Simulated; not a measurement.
Species: sum formula H₈Si₃NO, charge 0, multiplicity 2. It need not be the lowest isomer of its formula. SMILES: [SiH3]N[SiH2]O[SiH2]
Geometry from a B3LYP-D3(BJ)/def2-TZVP optimisation:
```xyz
13

Si    -0.0858     0.2340    -1.3240
N     -1.1441     0.9180    -0.1547
Si    -2.0560     0.0812     1.0587
O      1.3996    -0.1286    -0.7157
Si     2.1678    -0.7693     0.5865
H     -0.6844    -1.0216    -1.8185
H      0.1257     1.2199    -2.4012
H     -1.1381     1.9274    -0.0962
H     -3.5156     0.2950     0.9072
H     -1.7495    -1.3576     0.8973
H     -1.6754     0.5195     2.4229
H      1.5029    -0.3129     1.8418
H      3.5819    -0.3081     0.5587
```
Charge 0, spin multiplicity 2.


Quantity: enthalpy of formation at 298 K (from the atomisation energy, B3LYP-D3(BJ)/def2-TZVP harmonic zero-point and thermal terms from the program, and the atoms' enthalpies of formation in the G2/97 table, which holds older values for B and Si; no spin-orbit terms, and no core term in the frozen-core levels), in kJ/mol. Correlated levels leave the core frozen unless marked. UHF or UKS for open shells. No spin-orbit coupling. Non-relativistic. The coupled-cluster limit lacks core correlation, which all-electron functionals hold. Basis-set limits of correlation are two-point, X^-3; Hartree-Fock from the larger set. The bracket is a focal-point correction in the basis named.

| level | program | enthalpy of formation at 298 K (kJ/mol) | minus last row |
|---|---|---|---|
| HF/6-31G* | unnamed code | 934.1 | 1262.3 |
| BLYP-D3(BJ)/def2-TZVPD | unnamed code + dftd3 | -284.1 | 44.1 |
| BLYP-D4/def2-TZVPD | unnamed code + dftd4 | -285.5 | 42.7 |
| revPBE/def2-TZVPD | unnamed code | -112.5 | 215.7 |
| PBE0/def2-TZVP | unnamed code | -214.2 | 114.0 |
| PBE0/def2-QZVPP | unnamed code | -227.6 | 100.6 |
| r2SCAN0/def2-TZVPD | unnamed code | -241.0 | 87.2 |
| LC-wPBE/def2-TZVPD | unnamed code | -256.5 | 71.7 |
| wB97X-V/def2-TZVPD | unnamed code | -341.7 | -13.5 |
| B2GP-PLYP-D4/def2-TZVPD | unnamed code + dftd4 | -250.7 | 77.5 |
| RI-MP2/cc-pV(Q+d)Z | unnamed code | -302.9 | 25.3 |
| CCSD/cc-pV(D+d)Z | unnamed code | 146.3 | 474.5 |
| CCSD(T)/STO-3G | unnamed code | -328.7 | -0.5 |
| RI-MP2/CBS(cc-pV(T+d)Z,cc-pV(Q+d)Z)+[CCSD(T)-MP2]/cc-pV(T+d)Z | unnamed code | -324.8 | 3.4 |
| CCSD(T)/CBS(cc-pV(T+d)Z,cc-pV(Q+d)Z) | unnamed code | -328.2 | 0.0 |
